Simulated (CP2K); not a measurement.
# GFN1-xTB run of [NO3]− (nitrate), part 2 of 2

CP2K 2026.2. The steps go on from the part before.

### Step 3. Doublet neutral NO3

qs.inp

```
&GLOBAL
  PROJECT_NAME qs
  RUN_TYPE ENERGY
  PRINT_LEVEL MEDIUM
&END GLOBAL

&FORCE_EVAL
  METHOD QS
  &DFT
    CHARGE 0
    MULTIPLICITY 2
    UKS T
    &QS
      METHOD XTB
      EPS_DEFAULT 1.0E-10
      &XTB
        GFN_TYPE 1
        CHECK_ATOMIC_CHARGES F
      &END XTB
    &END QS
    ! isolated system
    &POISSON
      PERIODIC NONE
      POISSON_SOLVER ANALYTIC
    &END POISSON
    ! self-consistent field
    &SCF
      SCF_GUESS ATOMIC
      EPS_SCF 1.0E-06
      MAX_SCF 80
      &DIAGONALIZATION
        ALGORITHM STANDARD
      &END DIAGONALIZATION
      &MIXING
        METHOD BROYDEN_MIXING
        ALPHA 0.2
        NBUFFER 8
      &END MIXING
    &END SCF
    &PRINT
      &MOMENTS
        PERIODIC F
        REFERENCE COM
        MAX_MOMENT 1
      &END MOMENTS
      &MO ON
        ENERGIES T
        OCCUPATION_NUMBERS T
        NDIGITS 6
        &EACH
          QS_SCF 0
        &END EACH
        ADD_LAST NUMERIC
      &END MO
      &HIRSHFELD OFF
      &END HIRSHFELD
    &END PRINT
  &END DFT
  ! atoms, cell and kinds
  &SUBSYS
    &CELL
      ABC [angstrom] 13.2 13.7 13.9
      PERIODIC NONE
    &END CELL
    &COORD
      SCALED T
      O    0.53369508   0.55737628   0.56755216
      N    0.51123144   0.51912518   0.48902482
      O    0.54687083   0.43785803   0.46707374
      O    0.45312917   0.56214197   0.43244784
    &END COORD
  &END SUBSYS
&END FORCE_EVAL
```

Command:

```console
$ OMP_NUM_THREADS=1 cp2k.psmp -i qs.inp -o qs.out
```

The program printed:

```text
CP2K| version string:                                       CP2K version 2026.2
 CP2K| Input file name                                                    qs.inp

 GLOBAL| Basis set file name                                           BASIS_SET
 GLOBAL| Potential file name                                           POTENTIAL
 GLOBAL| Coordinate file name                                      __STD_INPUT__
 GLOBAL| Method name                                                        CP2K
 GLOBAL| Project name                                                         qs
 GLOBAL| Run type                                                         ENERGY
 GLOBAL| FFT library                                                       FFTW3
 GLOBAL| Diagonalization library                                       ScaLAPACK
 GLOBAL| Global print level                                               MEDIUM
 GLOBAL| Total number of message passing processes                             1
 GLOBAL| Number of threads for this process                                    1
 GLOBAL| CPU model name                                                  UNKNOWN

 CELL| Volume [angstrom^3]:                                          2513.676000
 CELL| Vector a [angstrom]:      13.200     0.000     0.000   |a| =    13.200000
 CELL| Vector b [angstrom]:       0.000    13.700     0.000   |b| =    13.700000
 CELL| Vector c [angstrom]:       0.000     0.000    13.900   |c| =    13.900000
 CELL| Angle (b,c), alpha [degree]:                                    90.000000
 CELL| Angle (a,c), beta  [degree]:                                    90.000000
 CELL| Angle (a,b), gamma [degree]:                                    90.000000
 CELL| Numerically orthorhombic:                                             YES
 CELL| Periodicity                                                          NONE

 GENERATE|  Preliminary Number of Bonds generated:                             0
 GENERATE|  Achieved consistency in connectivity generation.

 xTB| Parameter file                                             xTB1_parameters
 xTB| Basis expansion STO-NG                                                   6
 xTB| Basis expansion STO-NG for Hydrogen                                      4
 xTB| Repulsive pair potential accuracy                               0.1000E-09
 xTB| Repulsive enhancement factor                                      0.000000
 xTB| Halogen interaction potential                                            T
 xTB| Halogen interaction potential cutoff radius                         20.000
 xTB| Nonbonded interactions                                                   F
 xTB| vdW potential type:                                              DFTD3(BJ)
 xTB| D3 Dispersion: Parameter                                         dftd3.dat
 xTB| Huckel constants ks kp kd                        1.850     2.250     2.000
 xTB| Huckel constants ksp k2sh                                  2.080     2.850
 xTB| Mataga-Nishimoto exponent                                            2.000
 xTB| Repulsion potential exponent                                         1.500
 xTB| Coordination number scaling kcn(s) kcn(p) kc     0.006    -0.003    -0.005
 xTB| Electronegativity scaling                                           -0.007
 xTB| Halogen potential scaling kxr kx2                          1.300     0.440
 xTB| SCC mixer:                                                       AUTO
 xTB| tblite accuracy:                                                 1.000E+00
 xTB| tblite SCC mixer damping:                                            0.400
 xTB| tblite SCC mixer iterations:                                           250
 xTB| tblite SCC mixer memory:                                               250
 xTB| tblite SCC mixer solver:                                         GVD
 xTB| tblite SCC mixer omega0:                                         1.000E-02
 xTB| tblite SCC mixer min weight:                                     1.000E+00
 xTB| tblite SCC mixer max weight:                                     1.000E+05
 xTB| tblite SCC mixer weight factor:                                  1.000E-02

 vdW POTENTIAL|                                                   Pair Potential
 vdW POTENTIAL|          DFT-D3 (Version 3.1)
 vdW POTENTIAL|          Potential Form: S. Grimme et al, JCP 132: 154104 (2010)
 vdW POTENTIAL|          BJ Damping: S. Grimme et al, JCC 32: 1456 (2011)
 vdW POTENTIAL|          Cutoff Radius [Bohr]:                             15.00
 vdW POTENTIAL|          s6 Scaling Factor:                               1.0000
 vdW POTENTIAL|          a1 Damping Factor:                               0.6300
 vdW POTENTIAL|          s8 Scaling Factor:                               2.4000
 vdW POTENTIAL|          a2 Damping Factor:                               5.0000
 vdW POTENTIAL|          Cutoff for CN calculation:                   0.1000E-05

 ATOMIC KIND INFORMATION

  1. Atomic kind: O                                     Number of atoms:       3

     Orbital Basis Set                                             Oxygen_STO-6G

       Number of orbital shell sets:                                           2
       Number of orbital shells:                                               2
       Number of primitive Cartesian functions:                               12
       Number of Cartesian basis functions:                                    4
       Number of spherical basis functions:                                    4
       Norm type:                                                              2

     AE Potential information for                                         Oxygen
       Gaussian exponent of the core charge distribution:               3.753049
       Electronic configuration (s p d ...):                       2   4   0   0

  2. Atomic kind: N                                     Number of atoms:       1

     Orbital Basis Set                                           Nitrogen_STO-6G

       Number of orbital shell sets:                                           2
       Number of orbital shells:                                               2
       Number of primitive Cartesian functions:                               12
       Number of Cartesian basis functions:                                    4
       Number of spherical basis functions:                                    4
       Norm type:                                                              2

     AE Potential information for                                       Nitrogen
       Gaussian exponent of the core charge distribution:               3.555556
       Electronic configuration (s p d ...):                       2   3   0   0

 MOLECULE KIND INFORMATION

 All atoms are their own molecule, skipping detailed information

 TOTAL NUMBERS AND MAXIMUM NUMBERS

  Total number of            - Atomic kinds:                                   2
                             - Atoms:                                          4
                             - Shell sets:                                     8
                             - Shells:                                         8
                             - Primitive Cartesian functions:                 48
                             - Cartesian basis functions:                     16
                             - Spherical basis functions:                     16

  Maximum angular momentum of the orbital basis functions:                     1

 MODULE QUICKSTEP: ATOMIC COORDINATES IN ANGSTROM

   Atom Kind Element         X             Y             Z       Z(eff)     Mass
      1    1 O     8      7.044775      7.636055      7.888975   6.0000  15.9994
      2    2 N     7      6.748255      7.112015      6.797445   5.0000  14.0067
      3    1 O     8      7.218695      5.998655      6.492325   6.0000  15.9994
      4    1 O     8      5.981305      7.701345      6.011025   6.0000  15.9994

 SCF PARAMETERS         Density guess:                                    ATOMIC
                        --------------------------------------------------------
                        max_scf:                                              80
                        max_scf_history:                                       0
                        max_diis:                                              4
                        --------------------------------------------------------
                        eps_scf:                                        1.00E-06
                        eps_scf_history:                                0.00E+00
                        eps_diis:                                       1.00E-01
                        eps_eigval:                                     1.00E-05
                        --------------------------------------------------------
                        level_shift [a.u.]:                             0.000000
                        --------------------------------------------------------
                        Mixing method:                            BROYDEN_MIXING
                                                charge density mixing in g-space
                        --------------------------------------------------------
                        No outer SCF

 PW_GRID| Information for grid number                                          1
 PW_GRID| Cutoff [a.u.]                                                      1.0
 PW_GRID| spherical cutoff:                                                   NO
 PW_GRID|   Bounds   1             -6       5                Points:          12
 PW_GRID|   Bounds   2             -6       5                Points:          12
 PW_GRID|   Bounds   3             -6       5                Points:          12
 PW_GRID| Volume element (a.u.^3)   9.817         Volume (a.u.^3)     16963.1267
 PW_GRID| Grid span                                                    FULLSPACE

 POISSON| Solver                                                        ANALYTIC
 POISSON| Periodicity                                                       NONE

 Extrapolation method: initial_guess

 Spin 1

 Number of electrons:                                                         12
 Number of occupied orbitals:                                                 12
 Number of molecular orbitals:                                                12

 Spin 2

 Number of electrons:                                                         11
 Number of occupied orbitals:                                                 11
 Number of molecular orbitals:                                                11

 Number of orbital functions:                                                 16
 Number of independent orbital functions:                                     16

 SCF WAVEFUNCTION OPTIMIZATION

  Step     Update method      Time    Convergence         Total energy    Change
  ------------------------------------------------------------------------------
     1 NoMix/Diag. 0.20E+00    0.0     0.42485710       -16.7700075191 -1.68E+01
     2 Mixing/Diag.0.20E+00    0.0     0.55234687       -16.4210488496  3.49E-01
     3 Broy./Diag. 0.20E+00    0.0     0.32271354       -16.9633724983 -5.42E-01
     4 Broy./Diag. 0.20E+00    0.0     0.03990603       -17.0050304896 -4.17E-02
     5 Broy./Diag. 0.20E+00    0.0     0.01473674       -16.9521710375  5.29E-02
     6 Broy./Diag. 0.20E+00    0.0     0.04720363       -16.9749186703 -2.27E-02
     7 Broy./Diag. 0.20E+00    0.0     0.01606361       -17.0171696967 -4.23E-02
     8 Broy./Diag. 0.20E+00    0.0     0.03616594       -17.0152570143  1.91E-03
     9 Broy./Diag. 0.20E+00    0.0     0.00102495       -17.0117569265  3.50E-03
    10 Broy./Diag. 0.20E+00    0.0     0.01093846       -17.0117960763 -3.91E-05
    11 Broy./Diag. 0.20E+00    0.0     0.00027073       -17.0117992175 -3.14E-06
    12 Broy./Diag. 0.20E+00    0.0     0.00028079       -17.0119899562 -1.91E-04
    13 Broy./Diag. 0.20E+00    0.0     0.00002664       -17.0123151433 -3.25E-04
    14 Broy./Diag. 0.20E+00    0.0     0.00001649       -17.0123265861 -1.14E-05
    15 Broy./Diag. 0.20E+00    0.0     0.00001686       -17.0123271005 -5.14E-07
    16 Broy./Diag. 0.20E+00    0.0     0.00000329       -17.0123200396  7.06E-06
    17 Broy./Diag. 0.20E+00    0.0     0.00000186       -17.0123181903  1.85E-06
    18 Broy./Diag. 0.20E+00    0.0     0.00000348       -17.0123183052 -1.15E-07
    19 Broy./Diag. 0.20E+00    0.0     0.00000054       -17.0123186624 -3.57E-07

  *** SCF run converged in    19 steps ***

  Core Hamiltonian energy:                                    -17.14293300279326
  Repulsive potential energy:                                   0.04333917045478
  Electronic energy:                                            0.08641926836438
  DFTB3 3rd order energy:                                       0.00146587237602
  Dispersion energy:                                           -0.00060997079432
  Correction for halogen bonding:                               0.00000000000000

  Total energy:                                               -17.01231866239238

 MULLIKEN POPULATION ANALYSIS

 # Atom  Element  Kind  Atomic population (alpha,beta)   Net charge  Spin moment
      1   O          1           3.334489     3.001157    -0.335645     0.333332
      3   O          1           3.334489     3.001157    -0.335646     0.333332
      4   O          1           3.334490     3.001154    -0.335644     0.333336
      2   N          2           1.996533     1.996533     1.006934     0.000000
 # Total charge and spin        12.000000    11.000000    -0.000000

 TB_DIPOLE| Dipole type                                             non-periodic
 TB_DIPOLE| Ref. Point [Bohr]      12.75235873      13.43976548      12.84530457
 TB_DIPOLE| Moment [a.u.]          -0.00000905      -0.00000377       0.00000422
 TB_DIPOLE| Moment [Debye]         -0.00002300      -0.00000958       0.00001073
 TB_DIPOLE| Derivative [a.u.]       0.00000000       0.00000000       0.00000000

 MO| ALPHA EIGENVALUES AND OCCUPATION NUMBERS
 MO|
 MO|  Index      Eigenvalue [a.u.]        Eigenvalue [eV]             Occupation
 MO|      1              -1.018604             -27.717633               1.000000
 MO|      2              -0.918896             -25.004433               1.000000
 MO|      3              -0.918896             -25.004431               1.000000
 MO|      4              -0.778852             -21.193651               1.000000
 MO|      5              -0.771255             -20.986912               1.000000
 MO|      6              -0.738915             -20.106902               1.000000
 MO|      7              -0.738915             -20.106898               1.000000
 MO|      8              -0.622717             -16.945003               1.000000
 MO|      9              -0.622717             -16.944997               1.000000
 MO|     10              -0.614958             -16.733851               1.000000
 MO|     11              -0.614957             -16.733826               1.000000
 MO|     12              -0.593314             -16.144900               1.000000
 MO| Sum:                                                              12.000000
 MO| E(Fermi):           -0.593314 a.u.        -16.144900 eV

 MO| BETA EIGENVALUES AND OCCUPATION NUMBERS
 MO|
 MO|  Index      Eigenvalue [a.u.]        Eigenvalue [eV]             Occupation
 MO|      1              -1.018604             -27.717633               1.000000
 MO|      2              -0.918896             -25.004433               1.000000
 MO|      3              -0.918896             -25.004431               1.000000
 MO|      4              -0.778852             -21.193651               1.000000
 MO|      5              -0.771255             -20.986912               1.000000
 MO|      6              -0.738915             -20.106902               1.000000
 MO|      7              -0.738915             -20.106898               1.000000
 MO|      8              -0.622717             -16.945003               1.000000
 MO|      9              -0.622717             -16.944997               1.000000
 MO|     10              -0.614958             -16.733851               1.000000
 MO|     11              -0.614957             -16.733826               1.000000
 MO| Sum:                                                              11.000000
 MO| E(Fermi):           -0.614957 a.u.        -16.733826 eV

 ENERGY| Total FORCE_EVAL ( QS ) energy [hartree]            -17.012318662392385

 MEMORY| Estimated peak process memory [MiB]                                 150

 -------------------------------------------------------------------------------
 ----                             MULTIGRID INFO                            ----
 -------------------------------------------------------------------------------
 total grid count     :           600              cutoff [a.u.]            1.00

 -------------------------------------------------------------------------------
 -                                                                             -
 -                                T I M I N G                                  -
 -                                                                             -
 -------------------------------------------------------------------------------
 SUBROUTINE                       CALLS  ASD         SELF TIME        TOTAL TIME
                                MAXIMUM       AVERAGE  MAXIMUM  AVERAGE  MAXIMUM
 CP2K                                 1  1.0    0.005    0.005    0.078    0.078
 qs_init_subsys                       1  2.0    0.002    0.002    0.052    0.052
 qs_dispersion_pairpot_init           1  3.0    0.047    0.047    0.047    0.047
 qs_energies                          1  2.0    0.000    0.000    0.021    0.021
 scf_env_do_scf                       1  3.0    0.000    0.000    0.018    0.018
 scf_env_do_scf_inner_loop           19  4.0    0.001    0.001    0.018    0.018
 qs_scf_new_mos                      19  5.0    0.000    0.000    0.015    0.015
 calculate_dm_sparse                 40  6.0    0.000    0.000    0.011    0.011
 cp_dbcsr_plus_fm_fm_t               40  7.0    0.000    0.000    0.011    0.011
 dbcsr_multiply_generic              40  8.0    0.001    0.001    0.009    0.009
 make_m2s                            80  9.0    0.000    0.000    0.004    0.004
 copy_dbcsr_to_fm                    40  6.0    0.000    0.000    0.003    0.003
 eigensolver                         39  6.0    0.001    0.001    0.003    0.003
 multiply_cannon                     40  9.0    0.001    0.001    0.002    0.002
 dbcsr_complete_redistribute         80  8.0    0.001    0.001    0.002    0.002
 -------------------------------------------------------------------------------

 -------------------------------------------------------------------------------
```

Run time: 0.28 s. Hardware: 1 thread of Arm Neoverse V2, shared host.

### Step 4. What came out

What follows sums up all 2 parts.

At GFN1-xTB:

| quantity | value |
| --- | --- |
| singlet [NO3]−: total energy | -17.42954 Eh |
| singlet [NO3]−: HOMO energy | -6.56 eV |
| singlet [NO3]−: dispersion energy | -1.60 kJ/mol |
| doublet neutral NO3: total energy | -17.01232 Eh |
| doublet neutral NO3: dipole moment (from atomic charges alone) | 0.00 D |
| doublet neutral NO3: HOMO energy (highest over α and β) | -16.14 eV |
| doublet neutral NO3: dispersion energy | -1.60 kJ/mol |
| vertical detachment energy (to the doublet neutral) | 11.353 eV |

In words: Removing an electron at fixed nuclei costs 11.35 eV (1095 kJ/mol). xTB total energies overstate such differences by several eV unless an empirical shift is taken off; none is applied here.
